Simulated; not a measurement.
Molecular dynamics of C3H7FS

The input (input.yaml):

```yaml
crystal:
  periodic: [false, false, false]
  atoms:
    - { symbol: C, position_ang: [-1.281965, 1.270039, -0.198788] }
    - { symbol: S, position_ang: [-0.71976, 0.523991, 1.35158] }
    - { symbol: C, position_ang: [0.851902, -0.198191, 0.728038] }
    - { symbol: C, position_ang: [0.643718, -1.320809, -0.337213] }
    - { symbol: F, position_ang: [1.703447, 0.787432, 0.212192] }
    - { symbol: H, position_ang: [-0.47164, 1.828493, -0.687582] }
    - { symbol: H, position_ang: [-1.673412, 0.531666, -0.912733] }
    - { symbol: H, position_ang: [-2.089752, 1.974753, 0.033481] }
    - { symbol: H, position_ang: [1.32285, -0.66249, 1.627822] }
    - { symbol: H, position_ang: [0.16683, -0.922128, -1.240666] }
    - { symbol: H, position_ang: [0.011254, -2.116084, 0.076321] }
    - { symbol: H, position_ang: [1.613726, -1.751873, -0.618552] }
basis:
  gaussian: { orbitals: STO-3G }
hamiltonian:
  xc: pbe0
  dispersion: d4
md:
  timestep: 1.0
  n_steps: 600
  ensemble: nve
  temperature: 50.0
  initial_velocities: maxwell_boltzmann
  seed: 732598
scf:
  lower_state_search: "off"
```

Run as:

```bash
$ dft run input.yaml --threads 1 --pin off --max-ram 2048MiB --backend cpu --events-out ev --progress --plain --runs-dir out
```

It starts from a relaxed structure.

Output, in part (step lines, the closing report, with atoms numbered from 0):

```
md step     0: t =     0.00 fs  T =    50.0 K  F+E_penalty+E_count = -16570.76388701 eV  E_kin = 0.064630 eV  conserved = -16570.69925701 eV  (12 SCF iters)
md step     1: t =     1.00 fs  T =    44.9 K  F+E_penalty+E_count = -16570.75674571 eV  E_kin = 0.057988 eV  conserved = -16570.69875722 eV  (18 SCF iters)
md step     2: t =     2.00 fs  T =    34.4 K  F+E_penalty+E_count = -16570.74246541 eV  E_kin = 0.044490 eV  conserved = -16570.69797541 eV  (18 SCF iters)
md step     3: t =     3.00 fs  T =    26.9 K  F+E_penalty+E_count = -16570.73258076 eV  E_kin = 0.034766 eV  conserved = -16570.69781519 eV  (12 SCF iters)
md step     4: t =     4.00 fs  T =    24.2 K  F+E_penalty+E_count = -16570.72963474 eV  E_kin = 0.031341 eV  conserved = -16570.69829406 eV  (12 SCF iters)
md step     5: t =     5.00 fs  T =    21.9 K  F+E_penalty+E_count = -16570.72687141 eV  E_kin = 0.028289 eV  conserved = -16570.69858209 eV  (18 SCF iters)
md step     6: t =     6.00 fs  T =    17.3 K  F+E_penalty+E_count = -16570.72045977 eV  E_kin = 0.022363 eV  conserved = -16570.69809703 eV  (18 SCF iters)
md step     7: t =     7.00 fs  T =    15.5 K  F+E_penalty+E_count = -16570.71751364 eV  E_kin = 0.019987 eV  conserved = -16570.69752668 eV  (12 SCF iters)
[... lines left out ...]
md step   597: t =   597.00 fs  T =    20.9 K  F+E_penalty+E_count = -16570.72481155 eV  E_kin = 0.026984 eV  conserved = -16570.69782710 eV  (12 SCF iters)
md step   598: t =   598.00 fs  T =    23.0 K  F+E_penalty+E_count = -16570.72797815 eV  E_kin = 0.029735 eV  conserved = -16570.69824321 eV  (12 SCF iters)
md step   599: t =   599.00 fs  T =    26.1 K  F+E_penalty+E_count = -16570.73222546 eV  E_kin = 0.033691 eV  conserved = -16570.69853485 eV  (18 SCF iters)
md step   600: t =   600.00 fs  T =    26.9 K  F+E_penalty+E_count = -16570.73315823 eV  E_kin = 0.034803 eV  conserved = -16570.69835534 eV  (18 SCF iters)
Total energy: -16570.73317519 eV, -608.9632121419 hartree
Atom 0 at    -1.280843     1.259762    -0.194149 Å, force    -0.272530     0.677720    -0.122723 eV/Å
Atom 1 at    -0.723175     0.532845     1.353827 Å, force     0.211859    -0.219346     0.098094 eV/Å
Atom 2 at     0.842384    -0.195588     0.731994 Å, force     0.560058    -0.474862    -0.124560 eV/Å
Atom 3 at     0.656756    -1.331082    -0.352765 Å, force    -0.387725     0.745838     0.484726 eV/Å
Atom 4 at     1.705934     0.782852     0.212850 Å, force    -0.137049    -0.024787     0.094217 eV/Å
Atom 5 at    -0.478360     1.811271    -0.711439 Å, force    -0.027094    -0.041823     0.191576 eV/Å
Atom 6 at    -1.677394     0.525932    -0.906111 Å, force    -0.193082    -0.071599     0.017036 eV/Å
Atom 7 at    -2.077553     1.986842     0.063039 Å, force     0.253381    -0.357417    -0.294269 eV/Å
Atom 8 at     1.319725    -0.666639     1.634131 Å, force    -0.137624     0.135111    -0.184640 eV/Å
Atom 9 at     0.146160    -0.901627    -1.224739 Å, force     0.129949    -0.188833    -0.104982 eV/Å
Atom 10 at     0.022098    -2.115578     0.075051 Å, force     0.087709    -0.177493    -0.089309 eV/Å
Atom 11 at     1.631614    -1.739303    -0.652825 Å, force    -0.087851    -0.002508     0.034834 eV/Å
Dipole moment:    -0.055436    -0.130284    -0.119250 e Å
```

The steps, from the saved trajectory:

```tsv
time (fs)	T (K)	potential energy less start (eV)	conserved less start (meV/atom)
0.0	50	0.000	0.00
20.0	33	0.023	0.04
40.0	22	0.037	0.06
60.0	25	0.033	0.05
80.0	21	0.039	0.09
100.0	21	0.039	0.11
120.0	25	0.033	0.08
140.0	23	0.035	0.08
160.0	30	0.027	0.10
180.0	27	0.031	0.09
200.0	15	0.046	0.09
220.0	15	0.046	0.10
240.0	20	0.040	0.09
260.0	27	0.031	0.06
280.0	32	0.024	0.05
300.0	26	0.031	0.06
320.0	27	0.031	0.05
340.0	34	0.022	0.07
360.0	22	0.038	0.10
380.0	18	0.043	0.10
400.0	24	0.035	0.09
420.0	28	0.030	0.11
440.0	31	0.025	0.08
460.0	28	0.030	0.08
480.0	17	0.044	0.11
500.0	24	0.035	0.09
520.0	24	0.034	0.08
540.0	17	0.044	0.10
560.0	24	0.034	0.07
580.0	29	0.028	0.05
600.0	27	0.031	0.08
```

All steps were run. The conserved energy stayed within 0.14 meV per atom of its start (net change 0.075 meV per atom), so the integration is sound. The temperature averaged 0.50 of the 50 K drawn at the start: a run that starts near a minimum puts about half its kinetic energy into the potential. A run of 0.6 ps of so small a system gives no equilibrium averages. Limits of this set-up: minimal basis.

The same pairs are bonded in the first frame and the last. Pairs count as bonded within 1.25 times the sum of covalent radii (0.12 Å more for H–H).

Last frame:

```xyz
12
Properties=species:S:1:pos:R:3
C -1.281 1.260 -0.194
S -0.723 0.533 1.354
C 0.842 -0.196 0.732
C 0.657 -1.331 -0.353
F 1.706 0.783 0.213
H -0.478 1.811 -0.711
H -1.677 0.526 -0.906
H -2.078 1.987 0.063
H 1.320 -0.667 1.634
H 0.146 -0.902 -1.225
H 0.022 -2.116 0.075
H 1.632 -1.739 -0.653
```

Run time: 17 min on 1 thread of Arm Neoverse V1, on a shared host, peak memory 0.089 GiB.
